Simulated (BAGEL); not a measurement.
# doublet C3N, run twice

Aim: a single-point energy of doublet C3N at ROHF/def2-SVPD (density fitting with qzvpp-jkfit).

The calculation is run with BAGEL 1.2.2.

1 further run of the same task is left out (set aside as unsound or not needed).

## (1) Starting point

C3N has 4 atoms, charge 0, and is taken as a doublet. SMILES of the parent species: `[C-]#CC#N`. Geometry: relaxed at GFN2-xTB. That shape belongs to the parent species and isn't relaxed for this state.

Bond lengths: C1–C2 1.250 Å, C2–C3 1.347 Å, C3–N4 1.171 Å. Angles: C1–C2–C3 179.8°, C2–C3–N4 179.9°.

## (2) Try one

job.json

```json
{ "bagel": [

{
  "title": "molecule",
  "basis": "def2-svpd.json",
  "df_basis": "qzvpp-jkfit",
  "angstrom": true,
  "geometry": [
    { "atom": "C", "xyz": [    0.905590,   -0.791660,    1.475690 ] },
    { "atom": "C", "xyz": [    0.310100,   -0.274070,    0.506370 ] },
    { "atom": "C", "xyz": [   -0.330560,    0.287750,   -0.537400 ] },
    { "atom": "N", "xyz": [   -0.885130,    0.777980,   -1.444660 ] }
  ]
},
{ "title": "uhf", "nopen": 1 },
{ "title": "print", "file": "orbitals.molden", "orbitals": true }

]}
```

The basis set def2-SVPD is read from a file made from the Basis Set Exchange's data (not shown).

On the command line:

```sh
$ BAGEL_NUM_THREADS=1 BAGEL job.json > job.out
```

Standard output:

```text
* using 1 threads per process

  ===============================================================
  ===============================================================

  *** Geometry ***

  { "atom" : "C", "xyz" : [      1.711317,     -1.496021,      2.788650 ] },
  { "atom" : "C", "xyz" : [      0.586004,     -0.517917,      0.956901 ] },
  { "atom" : "C", "xyz" : [     -0.624668,      0.543769,     -1.015539 ] },
  { "atom" : "N", "xyz" : [     -1.672653,      1.470169,     -2.730012 ] },

  Number of auxiliary basis functions:      302

  Since a DF basis is specified, we compute 2- and 3-index integrals:
    o Being stored without compression. Storage requirement is 0.015 GB

  Number of basis functions:       80
  Number of electrons      :       25

    * METHOD: MOLECULE                             0.07

  *** Open-shell HF ***

  === Nuclear Repulsion ===
    70.4209003405

      * DIIS with orbital gradients will be used.

  === UHF iteration (def2-svpd.json) ===
      0       -167.56133214          0.03347783           0.04
      1       -167.62092883          0.03189766           0.04
      2       -167.63688513          0.03037797           0.04
      3       -167.71542286          0.00275191           0.04
      4       -167.71797441          0.00199262           0.04
      5       -167.71885075          0.00057193           0.04
      6       -167.71945224          0.00026236           0.04
      7       -167.71983420          0.00014592           0.04
      8       -167.72011050          0.00010416           0.04
      9       -167.72032960          0.00009435           0.04
     10       -167.72052198          0.00008930           0.04
     11       -167.72072527          0.00008318           0.04
     12       -167.72080057          0.00007711           0.04
     13       -167.72083958          0.00007794           0.04
     14       -167.72085296          0.00007802           0.04
     15       -167.72088746          0.00006768           0.03
     16       -167.72105029          0.00005195           0.03
     17       -167.72111533          0.00004040           0.03
     18       -167.72114959          0.00003447           0.03
     19       -167.72118376          0.00002726           0.03
     20       -167.72120715          0.00002529           0.03
     21       -167.72122249          0.00002692           0.03
     22       -167.72121568          0.00002605           0.03
     23       -167.72121203          0.00002611           0.03
     24       -167.72120468          0.00002686           0.03
     25       -167.72121407          0.00002614           0.03
     26       -167.72124438          0.00002456           0.03
[... 60 lines of this table left out ...]
     87       -167.72131604          0.00000129           0.04
     88       -167.72131604          0.00000121           0.04
     89       -167.72131604          0.00000117           0.03
     90       -167.72131603          0.00000117           0.03
     91       -167.72131604          0.00000124           0.04
     92       -167.72131604          0.00000107           0.04
     93       -167.72131603          0.00000080           0.04
     94       -167.72131603          0.00000070           0.04
     95       -167.72131604          0.00000059           0.04
     96       -167.72131604          0.00000052           0.04
     97       -167.72131604          0.00000048           0.03
     98       -167.72131604          0.00000047           0.03
     99       -167.72131604          0.00000047           0.04
    * Max iteration reached in SCF.

    * S^2 (UHF) is 0.9740

    * Permanent dipole moment:
           (   -0.350653,     0.548201,    -0.538922) a.u.

    * METHOD: UHF                                  3.54

    * METHOD: PRINT                                0.01

  ===============================================================
```

Wall time 3.9 s (1 thread of Arm Neoverse V2, shared host).

## (3) Diagnosis

The run stopped without converging.

In place of `{ "title": "uhf", "nopen": 1 },` the sound input has `{ "title": "rohf", "nopen": 1 },`. The next try takes another reference, ROHF in place of UHF: a different method, not a cure for the first.

## (4) The mended input

job.json, as its differences from that of step 2:

```diff
@@ -14,3 +14,3 @@
 },
-{ "title": "uhf", "nopen": 1 },
+{ "title": "rohf", "nopen": 1 },
 { "title": "print", "file": "orbitals.molden", "orbitals": true }
```

The basis set def2-SVPD is read from a file made from the Basis Set Exchange's data (not shown).

On the command line:

```sh
$ BAGEL_NUM_THREADS=1 BAGEL job.json > job.out
```

Standard output:

```text
* using 1 threads per process

  ===============================================================
  ===============================================================

  *** Geometry ***

  { "atom" : "C", "xyz" : [      1.711317,     -1.496021,      2.788650 ] },
  { "atom" : "C", "xyz" : [      0.586004,     -0.517917,      0.956901 ] },
  { "atom" : "C", "xyz" : [     -0.624668,      0.543769,     -1.015539 ] },
  { "atom" : "N", "xyz" : [     -1.672653,      1.470169,     -2.730012 ] },

  Number of auxiliary basis functions:      302

  Since a DF basis is specified, we compute 2- and 3-index integrals:
    o Being stored without compression. Storage requirement is 0.015 GB

  Number of basis functions:       80
  Number of electrons      :       25

    * METHOD: MOLECULE                             0.07

  *** Open-shell HF ***

  === Nuclear Repulsion ===
    70.4209003405

      * DIIS with orbital gradients will be used.

  === ROHF iteration (def2-svpd.json) ===
      0       -167.56133214          0.03347783           0.03
      1       -167.61237616          0.03222441           0.03
      2       -167.62488258          0.03109613           0.03
      3       -167.70849823          0.00292788           0.03
      4       -167.71064286          0.00203739           0.03
      5       -167.71159862          0.00114450           0.03
      6       -167.71236682          0.00091890           0.03
      7       -167.71314999          0.00087294           0.03
      8       -167.71377690          0.00083956           0.03
      9       -167.71446454          0.00085452           0.03
     10       -167.71473812          0.00081111           0.03
     11       -167.71506747          0.00088783           0.03
     12       -167.71629042          0.00081130           0.03
     13       -167.71656073          0.00074808           0.03
     14       -167.71549466          0.00088312           0.04
     15       -167.71558797          0.00089214           0.04
     16       -167.71571446          0.00088901           0.04
     17       -167.71692984          0.00081118           0.04
     18       -167.71805462          0.00065465           0.03
     19       -167.71853768          0.00113103           0.04
     20       -167.71929927          0.00088891           0.04
     21       -167.71958165          0.00022236           0.04
     22       -167.71963518          0.00026147           0.04
     23       -167.71967334          0.00018755           0.03
     24       -167.71968425          0.00017210           0.03
     25       -167.71969425          0.00002557           0.03
     26       -167.71969397          0.00000735           0.03
     27       -167.71969435          0.00000389           0.03
     28       -167.71969439          0.00000198           0.04
     29       -167.71969434          0.00000162           0.03
     30       -167.71969435          0.00000087           0.03
     31       -167.71969434          0.00000044           0.03
     32       -167.71969434          0.00000027           0.03
     33       -167.71969434          0.00000018           0.04
     34       -167.71969434          0.00000012           0.04
     35       -167.71969434          0.00000007           0.03
     36       -167.71969434          0.00000004           0.04
     37       -167.71969434          0.00000003           0.03
     38       -167.71969434          0.00000002           0.03
     39       -167.71969434          0.00000002           0.03
     40       -167.71969434          0.00000001           0.03
     41       -167.71969434          0.00000001           0.04
    * SCF iteration converged.

    * S^2 (ROHF) is 0.7500

    * Permanent dipole moment:
           (   -0.620024,     0.545502,    -1.012246) a.u.

    * METHOD: ROHF                                 1.50

    * METHOD: PRINT                                0.01

  ===============================================================
```

It took 1.7 s on 1 thread of Arm Neoverse V2, shared host.

## (5) Summary of results

Level: ROHF/def2-SVPD (density fitting with qzvpp-jkfit).

```
     quantity          value
 total energy  -167.71969 Eh
dipole moment         3.32 D
         ⟨S²⟩          0.750
```
